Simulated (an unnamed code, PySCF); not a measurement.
Wanted: the gas-phase enthalpy of formation of NC=O at 298 K. Reaction (SMILES): NC=O + C (CH4) → C=O (CH2O) [formaldehyde] + CN (CH5N) [methanamine]; bond separation energy.

Geometries: B3LYP-D3(BJ)/def2-TZVP minima from the unnamed code, one conformer each, not searched for the lowest. Cores are frozen in the correlated levels unless marked. UHF or UKS for open shells. No spin-orbit coupling. No relativistic terms. CBS marks a two-point X^-3 extrapolation of the correlation energy; Hartree-Fock from the larger set. The bracket is a focal-point correction in the basis named. Thermal terms are rigid-rotor harmonic-oscillator values from B3LYP-D3(BJ) frequencies (PySCF) at 298.15 K and 1 atm. 1 Eh = 627.5095 kcal/mol. PBE is always shown; the other two functionals were drawn at random. The atomisation route leaves out scalar relativity and anharmonic zero-point terms, the atoms' spin-orbit terms, and in the frozen-core level the core correlation. Atomic data: G2/97 table in ASE.

Tabulated enthalpies of formation of the partners: C (CH4) -17.8 kcal/mol, ATcT 1.112; C=O (CH2O) -26.1 kcal/mol, ATcT 1.112; CN (CH5N) -5.0 kcal/mol, ATcT 1.112. G2/97 and CRC values are older and not checked against later work.

| level | computed ΔH of the reaction (kcal/mol) | ΔHf by atomisation and measured atoms (kcal/mol) |
|---|---|---|
| PBE/def2-TZVPD (unnamed code) | 35.0 | -68.3 |
| B3LYP-D3(BJ)/def2-TZVPD (unnamed code + dftd3) | 33.5 | -49.3 |
| wB97X-V/def2-TZVPD (unnamed code) | 32.6 | -47.3 |
| RI-MP2/CBS(aug-cc-pVTZ,aug-cc-pVQZ)+[CCSD(T)-MP2]/aug-cc-pVTZ (unnamed code) | 31.3 | -44.8 |

Question: Derive ΔHf from the reaction at each level, and compare how far the levels part by the two routes.

Answer: 
The partners sum to -13.3 kcal/mol (products minus other reactants), so ΔHf = (-13.3 - ΔH):
- PBE/def2-TZVPD: -48.3; errors -2.0 by the reaction, -22.0 by atomisation
- B3LYP-D3(BJ)/def2-TZVPD: -46.8; errors -0.5 by the reaction, -3.0 by atomisation
- wB97X-V/def2-TZVPD: -45.9; errors +0.4 by the reaction, -1.0 by atomisation
- RI-MP2/CBS(aug-cc-pVTZ,aug-cc-pVQZ)+[CCSD(T)-MP2]/aug-cc-pVTZ: -44.6; errors +1.7 by the reaction, +1.5 by atomisation
All levels span 3.7 kcal/mol by the reaction and 23.5 by atomisation; without PBE they span 2.2 and 4.5. The errors are against the measured -46.3 kcal/mol (CRC Handbook), an older value that may itself be too negative by more than 1 kcal/mol: the composite level gives -44.6 and -44.8 by the two routes, which agree but share the same computed energy of formamide. Errors of this size therefore don't rank the levels; the large PBE error by atomisation stands either way.
